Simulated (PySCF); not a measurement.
A run for PySCF: R-BP86/6-31G* on H2S (SMILES S), a point of a bond scan (R = 2.014 Å).

```python
from pyscf import gto, scf, dft, mp
from pyscf.data.elements import chemcore

mol = gto.M(
    atom='''
    S    -0.00036763    0.10310938    0.00000000
    H    -1.45077869   -1.29405632    0.00000000
    H     1.45996940   -1.28367829    0.00000000
    ''',
    basis='6-31g*',
    cart=True,
    charge=0, spin=0, verbose=3, max_memory=1800)
mf = dft.RKS(mol, xc='b88,p86')
mf.conv_tol = 1e-8
mf.max_cycle = 100
mf.kernel()
if not mf.converged:
    mf = mf.newton().run(mf.mo_coeff, mf.mo_occ)
```

The log:

```
converged SCF energy = -399.265145581048
```

The calculation finished and met its thresholds.

Cost: very roughly 0.5 core-seconds.
